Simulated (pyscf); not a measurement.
Single points on ωB97X-D3(BJ)/def2-SVP structures (PySCF, gas phase).

### Question
`[O]=[Mo](=[O])([OH])[Cl]` + `[H][H]` → `[O]=[MoH](=[O])[Cl]` + `[OH2]`
Surface: singlet. Broken: Mo–O, H–H. Formed: H–Mo, H–O. Give ΔE‡ and ΔE from ωB97M-D3(BJ)/def2-TZVP, relative to the separated reactants.

### Answer
ΔE‡ = 34.6 kcal/mol, ΔE = +19.7 kcal/mol. Zero-point energy shifts the barrier by +2.9 kcal/mol. It is a four-centre exchange, with an imaginary mode of 1286i cm⁻¹. On the product side the descent ends in an adduct with a Mo–O contact, 10.0 kcal/mol under the separated species and 22.3 kcal/mol under the saddle at ωB97X-D3(BJ)/def2-TZVP. What is counted as broken (Mo–O) persists as a longer contact in the product adduct; parting that adduct is a step of its own. At the saddle there is also a short H–Mo contact that neither side keeps. One saddle was located; it need not be the lowest between these sides. Elements past Kr carry the def2 core potentials, without spin-orbit coupling.
